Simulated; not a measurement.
Reaction: SiH3F (fluorosilane, SMILES F[SiH3]) → SiH3 (SMILES [SiH3], doublet) + F (doublet) (the F-Si bond breaks)
Each species at its own B3LYP-D3(BJ)/def2-TZVP minimum.

Quantity: bond dissociation energy (enthalpy at 298 K, B3LYP-D3(BJ) rigid-rotor harmonic-oscillator terms), in kcal/mol. Radicals and triplets start from unrestricted determinants; spin-orbit coupling is neglected. CBS(X,Y): correlation extrapolated as X^-3, Hartree-Fock from the larger set (Q,5: extrapolated as (X+1)exp(-9√X)). A bracket is a step between two methods taken in the basis named. The functionals are non-relativistic, so their misses hold any scalar relativity. 'core' is core correlation in cc-pwCVTZ (1s frozen past Ne), 'X2C' scalar relativity in cc-pVTZ-DK, both at CCSD(T).

CCSD(T)/CBS(cc-pV(Q+d)Z,cc-pV(5+d)Z) + [CCSDT(Q) - CCSD(T)]/cc-pV(T+d)Z + [CCSDTQ - CCSDT(Q)]/cc-pV(D+d)Z + core + X2C gives 152.0 kcal/mol.

What does PBE/def2-TZVPD give here, and how do the other levels compare?

PBE gives 147.9 kcal/mol, 4.1 kcal/mol below it. Differences of the others: r2SCAN/def2-TZVPD -6.3; B3LYP/def2-TZVPD -5.7; PBE0/def2-TZVPD -8.1; wB97M-V/def2-TZVPD -1.6; CCSD(T)/CBS(cc-pV(Q+d)Z,cc-pV(5+d)Z) + core + X2C 0.2 kcal/mol. Nearer than PBE: wB97M-V/def2-TZVPD, CCSD(T)/CBS(cc-pV(Q+d)Z,cc-pV(5+d)Z) + core + X2C.
